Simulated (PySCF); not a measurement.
Screening by computed properties: pick the candidate that meets the target.

Species are written as SMILES; each is one conformer at its optimised geometry, gas phase, non-relativistic unless stated. Electronic properties by PySCF.

Dipoles, sizes and rotational constants follow the conformer. The torsions of the flexible species, by atom-mapped SMILES:
- `[O:1]=[C:2]=[P:3][c:4]1[cH:5][cH:6][cH:7][c:8]([F:9])[cH:10]1`: C2–P3–C4–C5 0°
- `[CH3:1][O:2][CH2:3][CH2:4][C:5]([F:6])=[C:7]([F:8])[F:9]`: C1–O2–C3–C4 -179°, O2–C3–C4–C5 64°, C3–C4–C5–F6 68°
- `[F:1][C:2]([F:3])([F:4])[SiH2:5][Cl:6]`: F1–C2–Si5–Cl6 -60°
- `[CH2:1]=[C:2]([CH2:3][OH:4])[C:5]([F:6])([F:7])[CH2:8][F:9]`: C1–C2–C3–O4 112°, C1–C2–C5–F6 22°, C2–C5–C8–F9 -178°, H–O4–C3–C2 180°

The conformers of `FC[C@@]1(F)C[C@@H](F)CO1` and `C[C@@]12C=C[C@H]3[C@@H]1[C@H]32` aren't listed.

Problem. Wanted: lowest singlet excitation above 7.6 eV (TDDFT B3LYP/def2-SVPD) and HOMO energy below -6.8 eV (B3LYP/def2-SVPD), at GFN2-xTB geometries. Which candidate meets both?
A. `C1[SiH2]C(=O)[C@H]1C#C`
B. `FC(F)(F)[SiH2]Cl`
C. `C[C@@]12C=C[C@H]3[C@@H]1[C@H]32`
D. `FC[C@@]1(F)C[C@@H](F)CO1`
E. `COCCC(F)=C(F)F`
F. `C#Cc1ncc(F)s1`
G. `O=C=PC1=CC=CC(F)=C1`

Solution. D. Computed values:
```
                        species  lowest singlet excitation  HOMO energy
            O=C=PC1=CC=CC(F)=C1                    2.48 eV     -6.35 eV
         C1[SiH2]C(=O)[C@H]1C#C                    3.12 eV     -6.62 eV
                  C#Cc1ncc(F)s1                    4.57 eV     -6.90 eV
C[C@@]12C=C[C@H]3[C@@H]1[C@H]32                    5.45 eV     -6.02 eV
                 COCCC(F)=C(F)F                    6.26 eV     -7.01 eV
               FC(F)(F)[SiH2]Cl                    7.34 eV     -9.23 eV
       FC[C@@]1(F)C[C@@H](F)CO1                    7.95 eV     -8.57 eV
```

Problem. Wanted: static isotropic polarisability between 74 au and 100 au (B3LYP/def2-SVPD) and smallest rotational constant above 1 GHz (GFN2-xTB), at GFN2-xTB geometries. Which candidate meets both?
A. `OCC(=C)C(F)(CF)F`
B. `FC(=C(F)CCOC)F`
C. `C1=CC2(C=C1)CC2`
D. `O=C=Pc1cccc(F)c1`
E. `Cl[C]Cl` [singlet]
F. `FC(F)(F)[SiH2]Cl`

Solution. C. Computed values:
```csv
species,static isotropic polarisability,smallest rotational constant
Cl[C]Cl [singlet],42.6 au,3.495 GHz
FC(F)(F)[SiH2]Cl,54.5 au,1.289 GHz
OCC(=C)C(F)(CF)F,68.4 au,1.057 GHz
FC(=C(F)CCOC)F,69.9 au,0.839 GHz
C1=CC2(C=C1)CC2,77.8 au,2.055 GHz
O=C=Pc1cccc(F)c1,110.8 au,0.528 GHz
```

Problem. Wanted: HOMO–LUMO gap between 5.2 eV and 8 eV (B3LYP/def2-SVPD) and electronic spatial extent ⟨r²⟩ about the centre of nuclear charge below 800 bohr² (B3LYP/def2-SVPD), at GFN2-xTB geometries. Which candidate meets both?
A. `C1=CC2(C=C1)CC2`
B. `C#C[C@H]1C[SiH2]C1=O`
C. `Cl[C]Cl` [singlet]
D. `O=C=PC1=CC=CC(F)=C1`
E. `FC(F)(F)[SiH2]Cl`
F. `C1=CC=CCC=C1`
G. `COCCC(F)=C(F)F`

Solution. F. Computed values:
```csv
species,HOMO–LUMO gap,electronic spatial extent ⟨r²⟩ about the centre of nuclear charge
Cl[C]Cl [singlet],3.50 eV,320 bohr²
O=C=PC1=CC=CC(F)=C1,3.84 eV,1885 bohr²
C#C[C@H]1C[SiH2]C1=O,4.64 eV,919 bohr²
C1=CC2(C=C1)CC2,5.14 eV,661 bohr²
C1=CC=CCC=C1,5.31 eV,637 bohr²
COCCC(F)=C(F)F,7.12 eV,1413 bohr²
FC(F)(F)[SiH2]Cl,8.44 eV,881 bohr²
```

Problem. Wanted: lowest triplet excitation (Tamm–Dancoff) between 3 eV and 4.5 eV (TDA B3LYP/def2-SVPD) and dipole moment above 2.7 D (B3LYP/def2-SVPD), at GFN2-xTB geometries. Which candidate meets both?
A. `O=C=Pc1cccc(F)c1`
B. `FC(F)(F)[SiH2]Cl`
C. `COCCC(F)=C(F)F`
D. `C=C(CO)C(F)(F)CF`
E. `C1=CC=CCC=C1`
F. `Cl[C]Cl` [singlet]

Solution. D. Computed values:
```csv
species,lowest triplet excitation (Tamm–Dancoff),dipole moment
Cl[C]Cl [singlet],0.81 eV,1.31 D
O=C=Pc1cccc(F)c1,2.16 eV,1.08 D
C1=CC=CCC=C1,3.29 eV,0.35 D
C=C(CO)C(F)(F)CF,4.44 eV,4.49 D
COCCC(F)=C(F)F,4.55 eV,2.92 D
FC(F)(F)[SiH2]Cl,6.98 eV,2.46 D
```

Time and hardware: 11 timed runs behind this (TDDFT B3LYP/def2-SVPD; inputs of 3 to 16 atoms) needed 3.3 s to 1.8 min of wall time each (median 36 s), on one thread of various Arm Neoverse and Intel Xeon processors (where recorded). Some hosts were shared, so the times are rough.
